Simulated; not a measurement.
C4H6, SMILES `C=C[C]C` (charge 0, multiplicity 1).

Z-matrix (Å, degrees):
```
C
C 1 1.4096
C 2 1.3577 1 120.08
H 3 1.0821 2 121.32 1 -13.20
H 3 1.0828 4 116.68 2 -170.37
H 2 1.0874 3 118.98 4 -175.65
C 1 1.4644 2 118.13 6 -144.29
H 7 1.0908 1 113.55 2 -147.71
H 7 1.1024 8 111.75 1 -134.39
H 7 1.1040 8 105.37 9 -114.78
```
Charge 0, spin multiplicity 1.

Task: Give the natural occupations of the active orbitals, the CASSCF energy and the corrected energy for the program with frozen-core SC-NEVPT2@CASSCF(2e,2o)/cc-pVTZ // B3LYP-D3(BJ)/def2-TZVP.

Result: 
The natural occupations comes out as 1.91, 0.09 and the CASSCF energy is -154.9005 Ha. The corrected energy is -155.5122 Ha.
